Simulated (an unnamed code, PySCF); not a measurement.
Dimer: HF (SMILES F) (first 2 atoms) with CH4 (SMILES C); geometry from B3LYP-D3(BJ)/def2-TZVP.
(charge 0, multiplicity 1):
```
atom    x (Å)    y (Å)    z (Å)
----  -------  -------  -------
F     -0.3093  -0.0240  -0.3173
H     -0.2490  -0.0113   0.6076
C     -0.0413  -0.0322   2.8911
H     -0.2445   0.9842   2.5513
H      0.0362  -0.0256   3.9767
H     -0.8561  -0.6979   2.6042
H      0.9016  -0.3884   2.4751
```

Counterpoise-corrected where a basis set is named; no monomer relaxation. Rows marked so take none.

Correlated levels freeze the cores. CBS: X⁻³ extrapolation of the correlation energy, Hartree–Fock from the larger set. Rows in 6-31G* carry no dispersion term and start afresh at each structure (6-31G* with six Cartesian d functions).

Programs: unnamed code (Gaussian orbitals); PySCF for 6-31G* rows, the dispersion terms. Each number belongs to the level named beside it.

```
level                                                     interaction energy (meV)
--------------------------------------------------------  ------------------------
HF/aug-cc-pVDZ                                                                -3.0
PBE-D3(BJ)/def2-TZVPPD                                                       -94.4
B3LYP/6-31G* (no counterpoise)                                               -64.0
BHLYP-D3(BJ)/def2-TZVPPD                                                     -80.2
CAM-B3LYP-D4/def2-TZVPPD                                                     -80.4
B2PLYP/def2-TZVPPD                                                           -53.7
MP2/aug-cc-pVDZ                                                              -45.7
CCSD(T)/aug-cc-pVDZ                                                          -45.2
MP2/CBS(aug-cc-pVTZ, aug-cc-pVQZ) + ΔCCSD(T)/aug-cc-pVTZ                         …
```

Q: Complete the blanks.

A: 
- MP2/CBS(aug-cc-pVTZ, aug-cc-pVQZ) + ΔCCSD(T)/aug-cc-pVTZ, interaction energy (meV): -74.2

The unnamed code is an electronic-structure program.
